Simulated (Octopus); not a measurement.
# C2H3F (SMILES C=CF): a chain of runs

Aim: a series of 14 runs (PBE, PZ81 LDA) of C2H3F. The setting varied is the grid spacing, box margin, density conv. 

Program for the calculation: Octopus 16.4.

8 further runs of the same task are left out: 8 set aside as unsound or not needed.

### Step 1. The system as given

C2H3F: 6 atoms, total charge 0, spin state singlet. SMILES: `C=CF`. The coordinates come from a PBE0-D4/def2-TZVP relaxation.

Bond lengths: C1–C2 1.316 Å, C2–F3 1.336 Å, C1–H4 1.082 Å, C1–H5 1.081 Å, C2–H6 1.084 Å. Angles: C1–C2–F3 122.3°, C1–C2–H6 125.7°, F3–C2–H6 112.0°, C2–C1–H4 121.6°, C2–C1–H5 119.2°, H4–C1–H5 119.2°.

### Step 2. Energy and forces at PBE (scalar, in the pseudopotentials, hscv_pbe potentials, box margin 4 angstrom, extra states 0, grid spacing 0.181984 angstrom, mix field default) (run 1)

Contents of geometry.xyz:

```xyz
6

C     -0.543200     0.087083    -0.435083
C      0.483000    -0.005617     0.384317
F      0.959200    -1.181717     0.803217
H     -1.050900    -0.792617    -0.808883
H     -0.887200     1.064783    -0.741983
H      1.039100     0.828083     0.798417
```

On the command line:

```bash
$ OMP_NUM_THREADS=1 octopus > gs.log
```

The program printed:

```text
Version                : 16.4
************************** Calculation Mode **************************
Input: [CalculationMode = gs]
Input: [SpinComponents = unpolarized]
******************************* Space ********************************
Octopus will run in 3 dimension(s).
Octopus will treat the system as periodic in 0 dimension(s).
Input: [AllElectronType = no]
Input: [PseudopotentialSet = hscv_pbe]
Reading Coordinates from geometry.xyz
****************************** Species *******************************
  Species 'C'
    type             : pseudopotential
    file format      : QSO
    valence charge   : 4.0
    atomic number    :   6
    form on file     : semilocal
    orbital origin   : from file
    lmax             : 1
    llocal           : 1
    projectors per l : 1
    total projectors : 1
    application form : kleinman-bylander
    orbitals         :  4
    bound orbitals   :  4
  Species 'F'
    type             : pseudopotential
    file format      : QSO
    valence charge   : 7.0
    atomic number    :   9
    form on file     : semilocal
    orbital origin   : from file
    lmax             : 1
    llocal           : 1
    projectors per l : 1
    total projectors : 1
    application form : kleinman-bylander
    orbitals         :  4
    bound orbitals   :  4
  Species 'H'
    type             : pseudopotential
    file format      : QSO
    valence charge   : 1.0
    atomic number    :   1
    form on file     : semilocal
    orbital origin   : from file
    lmax             : 0
    llocal           : 0
    projectors per l : 1
    total projectors : 0
    application form : local
    orbitals         :  1
    bound orbitals   :  1
***************************** Symmetries *****************************
Symmetry elements :
Symmetry group    : C1
Input: [CurvMethod = curv_affine]
Input: [DerivativesStencil = stencil_star]
Input: [SmearingFunction = semiconducting]
Input: [SymmetrizeDensity = no]
******************************* States *******************************
Total electronic charge  =       18.000
Number of states         =        9
States block-size        =        4
************************** Parallelization ***************************
Info: Octopus will run in *serial*
******************************** Grid ********************************
Simulation Box:
  Type = minimum
  Radius  [A] =   4.000
Main mesh:
  Spacing [A] = ( 0.182, 0.182, 0.182)    volume/point [A^3] =      0.00603
  # inner mesh =      87266
  # total mesh =     124994
  Grid Cutoff [eV] =  1135.418659    Grid Cutoff [Ry] =    83.451740
Input: [StatesPack = yes]
Input: [StatesOrthogonalization = cholesky_serial]
Info: the XCFunctional has been selected to match the pseudopotentials
      used in the calculation.
**************************** Theory Level ****************************
Input: [TheoryLevel = kohn_sham]
Exchange-correlation:
  Exchange
    Perdew, Burke & Ernzerhof (GGA)
  Correlation
    Perdew, Burke & Ernzerhof (GGA)
****************************** Hartree *******************************
Input: [DressedOrbitals = no]
The chosen Poisson solver is 'interpolating scaling functions'
Input: [FilterPotentials = filter_TS]
Info: Pseudopotential for C
  Radii for localized parts:
    local part     =  1.3 A
    non-local part =  1.0 A
    orbitals       =  4.8 A
Info: Pseudopotential for F
  Radii for localized parts:
    local part     =  1.7 A
    non-local part =  0.7 A
    orbitals       =  3.5 A
Info: Pseudopotential for H
  Radii for localized parts:
    local part     =  1.1 A
    non-local part =  0.0 A
    orbitals       =  4.6 A
Input: [RelativisticCorrection = non_relativistic]
Input: [DFTULevel = dft_u_none]
Input: [MagneticConstrain = 0]
****************** Approximate memory requirements *******************
Mesh
  global  :       1.0 MiB
  local   :       3.8 MiB
  total   :       4.8 MiB
States
  real    :       8.6 MiB (par_kpoints + par_states + par_domains)
  complex :      17.2 MiB (par_kpoints + par_states + par_domains)
Info: Generating external potential
      done.
Input: [InteractionTiming = timing_exact]
Info: Octopus initialization completed.
Info: Starting calculation mode.
Info: Allocating ground state wave-functions
      Block       1 contains       4 states:       1 -       4
      Block       2 contains       4 states:       5 -       8
      Block       3 contains       1 states:       9 -       9
Info: Ground-state allocation done.
**************************** Eigensolver *****************************
Input: [Eigensolver = cg]
Input: [Preconditioner = pre_filter]
Input: [PreconditionerFilterFactor = 0.5000]
Input: [SubspaceDiagonalization = standard]
Input: [MixField = potential] (what to mix during SCF cycles)
Input: [MixingScheme = broyden]
Info: Mixing uses    4 steps and restarts after   20 steps.
Input: [LCAOStart = lcao_states]
Input: [LCAOScaleFactor = 1.000]
Input: [LCAOMaximumOrbitalRadius = 10.58 A]
Info: Double-precision storage for     6 extra orbitals will be allocated.
Info: Unnormalized total charge =     18.002036
Info: Renormalized total charge =     18.000000
Info: Setting up Hamiltonian.
Info: Performing initial LCAO calculation with     15 orbitals.
Info: Getting Hamiltonian matrix elements.
Eigenvalues [eV]
 #st  Spin   Eigenvalue      Occupation
   1   --   -32.186656       2.000000
   2   --   -23.094754       2.000000
   3   --   -17.376093       2.000000
   4   --   -15.441702       2.000000
   5   --   -14.971499       2.000000
   6   --   -13.397251       2.000000
   7   --   -12.935920       2.000000
   8   --   -10.890186       2.000000
   9   --    -9.750444       2.000000
Info: Ground-state restart information will be written to 'restart/gs'.
Info: SCF using real wavefunctions.
Info: Starting SCF iteration.
*********************** SCF CYCLE ITER #    1 ************************
 etot  = -1.09704533E+03 abs_ev   =  2.00E+01 rel_ev   =  6.25E-02
 ediff =        4.03E+01 abs_dens =  3.22E+00 rel_dens =  1.79E-01
Converged eigenvectors: 0
#  State  Eigenvalue [eV]  Occupation    Error
      1      -34.080729    2.000000   ( 1.6E-01)
      2      -24.243336    2.000000   ( 8.3E-02)
      3      -18.558311    2.000000   ( 8.0E-02)
      4      -16.725438    2.000000   ( 9.9E-02)
      5      -16.122741    2.000000   ( 8.7E-02)
      6      -14.186629    2.000000   ( 8.5E-02)
      7      -13.773521    2.000000   ( 1.0E-01)
      8      -11.937274    2.000000   ( 1.1E-01)
      9      -10.419755    2.000000   ( 1.0E-01)
                                                                     ^
*********************** SCF CYCLE ITER #    2 ************************
 etot  = -1.09219523E+03 abs_ev   =  2.29E+01 rel_ev   =  7.71E-02
 ediff =        1.78E-01 abs_dens =  8.43E-01 rel_dens =  4.68E-02
Converged eigenvectors: 0
#  State  Eigenvalue [eV]  Occupation    Error
      1      -33.946859    2.000000   ( 2.9E-02)
      2      -21.826962    2.000000   ( 2.1E-02)
      3      -17.253710    2.000000   ( 4.0E-02)
      4      -15.619651    2.000000   ( 4.4E-02)
      5      -14.255083    2.000000   ( 2.7E-02)
      6      -13.512998    2.000000   ( 7.3E-02)
      7      -12.170292    2.000000   ( 2.0E-02)
      8      -11.304458    2.000000   ( 2.2E-02)
      9       -8.705656    2.000000   ( 1.8E-02)
                                                                     ^
[eigenvalue tables of the cycles between left out]
*********************** SCF CYCLE ITER #    3 ************************
 etot  = -1.04538765E+03 abs_ev   =  2.70E+01 rel_ev   =  1.00E-01
 ediff =        1.72E+00 abs_dens =  5.14E-01 rel_dens =  2.86E-02
*********************** SCF CYCLE ITER #    4 ************************
 etot  = -1.02162696E+03 abs_ev   =  1.30E+01 rel_ev   =  5.06E-02
 ediff =        8.73E-01 abs_dens =  2.36E-01 rel_dens =  1.31E-02
*********************** SCF CYCLE ITER #    5 ************************
 etot  = -1.01742486E+03 abs_ev   =  3.09E+00 rel_ev   =  1.22E-02
 ediff =        1.54E-01 abs_dens =  6.85E-02 rel_dens =  3.80E-03
*********************** SCF CYCLE ITER #    6 ************************
 etot  = -1.01916939E+03 abs_ev   =  8.70E-01 rel_ev   =  3.41E-03
 ediff =        6.41E-02 abs_dens =  2.00E-02 rel_dens =  1.11E-03
*********************** SCF CYCLE ITER #    7 ************************
 etot  = -1.01973716E+03 abs_ev   =  2.46E-01 rel_ev   =  9.63E-04
 ediff =        2.09E-02 abs_dens =  9.86E-03 rel_dens =  5.48E-04
*********************** SCF CYCLE ITER #    8 ************************
 etot  = -1.01926844E+03 abs_ev   =  2.73E-01 rel_ev   =  1.07E-03
 ediff =        1.72E-02 abs_dens =  5.23E-03 rel_dens =  2.91E-04
*********************** SCF CYCLE ITER #    9 ************************
 etot  = -1.01933498E+03 abs_ev   =  2.83E-02 rel_ev   =  1.11E-04
 ediff =        2.45E-03 abs_dens =  1.02E-03 rel_dens =  5.65E-05
*********************** SCF CYCLE ITER #   10 ************************
 etot  = -1.01935516E+03 abs_ev   =  5.85E-03 rel_ev   =  2.30E-05
 ediff =        7.42E-04 abs_dens =  1.01E-03 rel_dens =  5.63E-05
*********************** SCF CYCLE ITER #   11 ************************
 etot  = -1.01935671E+03 abs_ev   =  8.21E-04 rel_ev   =  3.22E-06
 ediff =        5.68E-05 abs_dens =  1.05E-04 rel_dens =  5.82E-06
*********************** SCF CYCLE ITER #   12 ************************
 etot  = -1.01935521E+03 abs_ev   =  8.32E-04 rel_ev   =  3.26E-06
 ediff =        5.50E-05 abs_dens =  1.41E-04 rel_dens =  7.82E-06
*********************** SCF CYCLE ITER #   13 ************************
 etot  = -1.01936198E+03 abs_ev   =  1.92E-03 rel_ev   =  7.53E-06
 ediff =        2.49E-04 abs_dens =  1.68E-04 rel_dens =  9.36E-06
*********************** SCF CYCLE ITER #   14 ************************
 etot  = -1.01935061E+03 abs_ev   =  4.26E-03 rel_ev   =  1.67E-05
 ediff =        4.18E-04 abs_dens =  2.85E-04 rel_dens =  1.58E-05
*********************** SCF CYCLE ITER #   15 ************************
 etot  = -1.01934046E+03 abs_ev   =  2.20E-03 rel_ev   =  8.64E-06
 ediff =        3.73E-04 abs_dens =  3.57E-04 rel_dens =  1.98E-05
*********************** SCF CYCLE ITER #   16 ************************
 etot  = -1.01934553E+03 abs_ev   =  3.78E-03 rel_ev   =  1.48E-05
 ediff =        1.86E-04 abs_dens =  4.99E-05 rel_dens =  2.77E-06
*********************** SCF CYCLE ITER #   17 ************************
 etot  = -1.01934383E+03 abs_ev   =  3.03E-04 rel_ev   =  1.19E-06
 ediff =        6.23E-05 abs_dens =  7.99E-05 rel_dens =  4.44E-06
*********************** SCF CYCLE ITER #   18 ************************
 etot  = -1.01934404E+03 abs_ev   =  5.32E-05 rel_ev   =  2.09E-07
 ediff =        7.64E-06 abs_dens =  1.06E-05 rel_dens =  5.90E-07
Converged eigenvectors: 0
#  State  Eigenvalue [eV]  Occupation    Error
      1      -31.714833    2.000000   ( 6.1E-07)
      2      -19.011234    2.000000   ( 3.8E-07)
      3      -14.942300    2.000000   ( 5.2E-07)
      4      -13.230873    2.000000   ( 5.7E-07)
      5      -11.802904    2.000000   ( 6.3E-07)
      6      -11.344656    2.000000   ( 5.1E-07)
      7       -9.957448    2.000000   ( 3.3E-07)
      8       -8.905096    2.000000   ( 1.3E-06)
      9       -6.550985    2.000000   ( 3.7E-07)
                                                                     ^
*********************** SCF CYCLE ITER #   19 ************************
 etot  = -1.01934441E+03 abs_ev   =  1.48E-04 rel_ev   =  5.81E-07
 ediff =        1.35E-05 abs_dens =  1.28E-05 rel_dens =  7.10E-07
Converged eigenvectors: 0
#  State  Eigenvalue [eV]  Occupation    Error
      1      -31.714854    2.000000   ( 4.6E-07)
      2      -19.011235    2.000000   ( 3.6E-07)
      3      -14.942310    2.000000   ( 3.2E-07)
      4      -13.230889    2.000000   ( 2.7E-07)
      5      -11.802904    2.000000   ( 5.0E-07)
      6      -11.344673    2.000000   ( 3.7E-07)
      7       -9.957441    2.000000   ( 2.9E-07)
      8       -8.905112    2.000000   ( 9.8E-07)
      9       -6.550986    2.000000   ( 3.5E-07)
                                                                     ^
Info: SCF converged in   19 iterations
** Warning:
**   Some of the states are not fully converged!
Info: Number of matrix-vector products:       2671
Octopus emitted 1 warning.
```

Wall time 23 s (1 thread of Intel Xeon Platinum 8375C at 2.90GHz (Ice Lake), shared host); peak memory 0.096 GiB.

(Part 1 of 4 ends here.)
